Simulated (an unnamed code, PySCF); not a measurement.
Species: C3H8O, net charge 0, singlet state. SMILES: CCCO
Coordinates optimised at B3LYP-D3(BJ)/def2-TZVP (unnamed code):
```
C
H 1 1.0931
H 1 1.0931 2 106.71
C 1 1.5158 2 108.50 3 116.72
H 4 1.0982 1 109.76 2 -178.75
H 4 1.0982 5 107.60 1 119.40
O 4 1.4257 5 110.66 6 121.00
H 7 0.9622 4 108.88 5 -59.59
C 1 1.5259 2 110.31 3 -119.84
H 9 1.0907 1 111.06 2 58.82
H 9 1.0927 10 107.62 1 -122.12
H 9 1.0927 10 107.62 11 -115.77
```
Charge 0, spin multiplicity 1.

PBE beside other levels, property by property. Cores are frozen in the correlated levels unless marked. UHF or UKS for open shells. Spin-orbit coupling is left out. No relativistic terms. CBS marks a two-point X^-3 extrapolation of the correlation energy; Hartree-Fock from the larger set. [CCSD(T)-MP2]/basis is that difference in the basis named. Rows marked 298 K are enthalpies with B3LYP-D3(BJ) harmonic zero-point and thermal terms from PySCF. Enthalpies of formation rest on the atoms' values in the G2/97 table (older ones for B and Si), with no core term in the frozen-core levels. The coupled-cluster column (unnamed code) is a level with limits of its own: (a) RI-MP2/CBS(aug-cc-pVTZ,aug-cc-pVQZ)+[CCSD(T)-MP2]/aug-cc-pVTZ; (b) RI-MP2/CBS(cc-pVTZ,cc-pVQZ)+[CCSD(T)-MP2]/cc-pVTZ.

```csv
property,PBE/def2-TZVPD (unnamed code),r2SCAN/def2-TZVPD (unnamed code),HSE06/def2-TZVPD (unnamed code),wB97X-V/def2-TZVPD (unnamed code),coupled cluster,measured
"C-C bond dissociation enthalpy, 298 K, to [CH2]C + [CH2]O (kcal/mol)",80.1,76.0,80.6,85.1,86.2 (a),-
"C-C bond dissociation enthalpy, 298 K, to [CH3] (CH3) + [CH2]CO (kcal/mol)",87.3,80.9,86.6,91.0,90.7 (b),-
enthalpy of formation at 298 K by atomisation (kcal/mol),-73.8,-57.8,-59.6,-59.0,-60.9 (a),-61.0
"C-O bond dissociation enthalpy, 298 K, to [CH2]CC + [OH] (HO) (kcal/mol)",94.1,87.4,90.8,94.1,95.4 (b),-
"proton affinity at O, enthalpy at 298 K, to CCC[OH2+] (kcal/mol)",186.2,187.8,187.5,187.6,187.4 (b),-
```

Measured values: CRC Handbook, as tabulated in the package chemicals; they hold spin-orbit effects, and any other conformers, which all levels lack, and core correlation, which the frozen-core levels lack. This is an older compilation, not checked against later work.

As the rows show:
- C-C bond dissociation enthalpy, 298 K, to [CH2]C + [CH2]O: PBE lies 6.1 kcal/mol below coupled cluster.
- C-C bond dissociation enthalpy, 298 K, to [CH3] (CH3) + [CH2]CO: PBE lies 3.4 kcal/mol below coupled cluster.
- enthalpy of formation at 298 K by atomisation: PBE lies 12.8 kcal/mol below the measured value.
- C-O bond dissociation enthalpy, 298 K, to [CH2]CC + [OH] (HO): PBE lies 1.3 kcal/mol below coupled cluster.
- proton affinity at O, enthalpy at 298 K, to CCC[OH2+]: PBE lies 1.2 kcal/mol below coupled cluster.
